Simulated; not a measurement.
# singlet [NH3]2+ at 6 levels

Wanted: a comparison of 6 runs (HF/6-31G*, HSE06/3-21G, wB97X/3-21G, revPBE/6-31G*, BCCD(T)/3-21G, CCSDT(Q)/3-21G) of singlet [NH3]2+. 

The calculation is run with an electronic-structure code.

### Step 1. The system as given

The species is [NH3]2+ (4 atoms), meant as a singlet with charge +2. SMILES of the parent species: `[NH3+]`. The coordinates come from a GFN2-xTB relaxation. That shape belongs to the parent species and isn't relaxed for this state.

Bond lengths: N1–H2 1.028 Å, N1–H3 1.028 Å, N1–H4 1.028 Å. Angles: H2–N1–H3 120.0°, H2–N1–H4 120.0°, H3–N1–H4 120.0°.

### Step 2. The energy at HF/6-31G(d) (spherical functions) (run 1)

input.yaml

```yaml
crystal:
  periodic: [false, false, false]
  atoms:
    - symbol: "N"
      position_ang: [0.000140, -0.000820, -0.000330]
    - symbol: H
      position_ang: [0.510700, -0.238750, 0.859300]
    - symbol: H
      position_ang: [-0.995460, -0.239520, -0.089810]
    - symbol: H
      position_ang: [0.484620, 0.479080, -0.769160]
basis:
  gaussian:
    orbitals: 6-31G_st_-spherical.json
total_charge: 2
hamiltonian:
  xc: hf
accuracy: high
```

The basis set 6-31G* is read from a file made from the Basis Set Exchange's data (not shown).

Started as:

```bash
$ dft run input.yaml --threads 1 --pin off --max-ram 2610MiB --events-out events.jsonl --progress --plain --runs-dir runs
```

The log of the run:

```text
Warning: RAYON_NUM_THREADS=1 ignored (pool sized by the plan → 1); use --threads N
Functional definition: HF
  name "HF"
  exchange = exact_x
  correlation = 0
396 factors; integrals over basis functions are off by at most 3.5e-9 eV
mean field evaluation 1: about -1496.1973 eV, gradient 2.5e1 eV
mean field evaluation 2: about -1496.1965 eV, gradient 2.5e1 eV
mean field evaluation 4: about -1497.4845 eV, gradient 7.3e-1 eV
mean field evaluation 8: about -1497.4853 eV, gradient 1.0e-4 eV
mean field -1497.48530896 eV, -55.0315700725 hartree, gradient 2.9e-8 eV, S^2 0.000000; 0 other end points of the search recorded, 0 dependent functions left out
reference -1497.48530896 eV, -55.0315700725 hartree; 4, 4 occupied and 16, 16 virtual orbitals, 396 factors
Total energy: -1497.48530896 eV, -55.0315700725 hartree
```

It took 0.1 s on 1 thread of Arm Neoverse V1, shared host.

### Step 3. The energy at HSE06/3-21G (run 2)

in.yaml

```yaml
basis:
  gaussian:
    orbitals: 3-21G.json
crystal:
  periodic: [false, false, false]
  atoms:
    - {symbol: N, position_ang: [0.000140, -0.000820, -0.000330]}
    - {symbol: H, position_ang: [0.510700, -0.238750, 0.859300]}
    - {symbol: H, position_ang: [-0.995460, -0.239520, -0.089810]}
    - {symbol: H, position_ang: [0.484620, 0.479080, -0.769160]}
total_charge: 2
hamiltonian:
  xc: {name: HSE06}
accuracy: high
```

The basis set 3-21G is read from a file made from the Basis Set Exchange's data (not shown).

Started as:

```bash
$ dft run in.yaml --threads 1 --pin off --max-ram 2610MiB --events-out events.jsonl --progress --plain --runs-dir runs
```

The log of the run:

```text
Warning: RAYON_NUM_THREADS=1 ignored (pool sized by the plan → 1); use --threads N
Functional definition: HSE06
  name "HSE06"
  parameter a = 0.25
  parameter omega = 0.11/bohr
  exchange = pbe_x - a*pbe_x_sr(omega) + a*exact_x_sr(omega)
  correlation = pbe_c
291 factors; integrals over basis functions are off by at most 4.4e-9 eV
54 factors; integrals over basis functions are off by at most 2.3e-10 eV
mean field evaluation 1: about -1490.1500 eV, gradient 5.0e1 eV
mean field evaluation 2: about -1491.9997 eV, gradient 3.8e1 eV
mean field evaluation 4: about -1494.8501 eV, gradient 7.1e-1 eV
mean field evaluation 8: about -1494.8368 eV, gradient 1.8e-3 eV
mean field -1494.83681349 eV, -54.9342396591 hartree, gradient 8.4e-8 eV, S^2 0.000000; 0 other end points of the search recorded, 0 dependent functions left out
reference -1494.83681458 eV, -54.9342396989 hartree; 4, 4 occupied and 11, 11 virtual orbitals, 291 factors
Total energy: -1494.83681458 eV, -54.9342396989 hartree
```

It took 0.56 s on 1 thread of Arm Neoverse V1, shared host.

### Step 4. A single-point energy at wB97X/3-21G (run 3)

run.yaml

```yaml
basis:
  gaussian: {orbitals: 3-21G.json}
crystal:
  periodic: [false, false, false]
  atoms:
    - {symbol: N, position_ang: [0.000140, -0.000820, -0.000330]}
    - {symbol: H, position_ang: [0.510700, -0.238750, 0.859300]}
    - {symbol: H, position_ang: [-0.995460, -0.239520, -0.089810]}
    - {symbol: H, position_ang: [0.484620, 0.479080, -0.769160]}
total_charge: 2
hamiltonian: {xc: {name: wB97X}}
accuracy: high
```

The basis set 3-21G is read from a file made from the Basis Set Exchange's data (not shown).

Started as:

```bash
$ dft run run.yaml --threads 1 --pin off --max-ram 2610MiB --events-out events.jsonl --progress --plain --runs-dir runs
```

The log of the run, cut to the lines that bear on the results:

```text
Warning: RAYON_NUM_THREADS=1 ignored (pool sized by the plan → 1); use --threads N
Functional definition: wB97X
  name "wB97X"
[...]
      + exact_x_lr(omega)
[...]
      + integral(e_c_pw_opposite_spin*poly(b97_u_opposite, 1, cos1, cos2, cos3, cos4))
291 factors; integrals over basis functions are off by at most 4.4e-9 eV
113 factors; integrals over basis functions are off by at most 1.7e-9 eV
[...]
mean field -1496.44794442 eV, -54.9934476287 hartree, gradient 2.5e-8 eV, S^2 0.000000; 0 other end points of the search recorded, 0 dependent functions left out
reference -1496.44794350 eV, -54.9934475948 hartree; 4, 4 occupied and 11, 11 virtual orbitals, 291 factors
Total energy: -1496.44794350 eV, -54.9934475948 hartree
```

Wall time 1.9 s (1 thread of Arm Neoverse V1, shared host); peak memory 0.15 GiB.

Runs 4 to 5 aren't shown in full; the table further down has their settings and results.

### Step 5. A single-point energy at CCSDT(Q)/3-21G (run 6)

molecule.yaml

```yaml
crystal:
  periodic: [false, false, false]
  atoms:
    - {symbol: N, position_ang: [0.000140, -0.000820, -0.000330]}
    - {symbol: H, position_ang: [0.510700, -0.238750, 0.859300]}
    - {symbol: H, position_ang: [-0.995460, -0.239520, -0.089810]}
    - {symbol: H, position_ang: [0.484620, 0.479080, -0.769160]}
basis:
  gaussian:
    orbitals: 3-21G.json
scf:
  omitted_lower_state_checks: [cluster_reference, increment]
correlation:
  method: ccsdt_q
  frozen_orbitals: {H: 0, "N": 1}
accuracy: high
total_charge: 2
```

The basis set 3-21G is read from a file made from the Basis Set Exchange's data (not shown).

Started as:

```bash
$ dft run molecule.yaml --threads 1 --pin off --max-ram 2610MiB --events-out events.jsonl --progress --plain --runs-dir runs
```

The log of the run, cut to the lines that bear on the results:

```text
Warning: RAYON_NUM_THREADS=1 ignored (pool sized by the plan → 1); use --threads N
[... 2 set-up lines as earlier in the session ...]
[...]
291 factors; integrals over basis functions are off by at most 4.4e-9 eV
[...]
mean field -1489.27825488 eV, -54.7299663978 hartree, gradient 7.1e-8 eV, S^2 0.000000; 0 other end points of the search recorded, 0 dependent functions left out
1 core orbitals not correlated: weight in the atoms' cores, before any rotation towards them, 1.000 or more for the frozen orbitals, at most 0.000 for the correlated occupied ones
reference -1489.27825488 eV, -54.7299663978 hartree; 3, 3 occupied and 11, 11 virtual orbitals, 291 factors
second order -2.02346884 eV of doubles, -0.00000000 eV of singles
cycle   1  -2.33157742 eV  change   -3.1e-1 eV  update   3.4e-2
[...]
cycle  19  -2.48141143 eV  change  -4.6e-10 eV  update  1.6e-10
perturbative correction -0.00161700 eV, -0.0000594237 hartree
Total energy: -1491.76128332 eV, -54.8212160098 hartree
Checks for a lower state left out: cluster_reference, increment
```

It took 0.18 s on 1 thread of Arm Neoverse V1, shared host.

### Step 6. All runs side by side

```
run                                level  frozen core orbitals  energy (Eh)  wall time
  1      HF/6-31G* (spherical functions)                     –   -55.031570      0.1 s
  2                          HSE06/3-21G                     –   -54.934240     0.56 s
  3                          wB97X/3-21G                     –   -54.993448      1.9 s
  4  revPBE/6-31G* (spherical functions)                     –   -55.287741      0.5 s
  5                        BCCD(T)/3-21G                     1   -54.820960     0.12 s
  6                       CCSDT(Q)/3-21G                     1   -54.821216     0.18 s
```

### Step 7. Summary of results

```
                                         quantity         value
                              run 6: total energy  -54.82122 Eh
run 6: correlation energy (1 core orbital frozen)     -91.2 mEh
                             run 6: T1 diagnostic         0.006
```

What this shows: Totals of different functionals can't be ranked against each other. All runs together took 3.4 s, the longest 1.9 s.
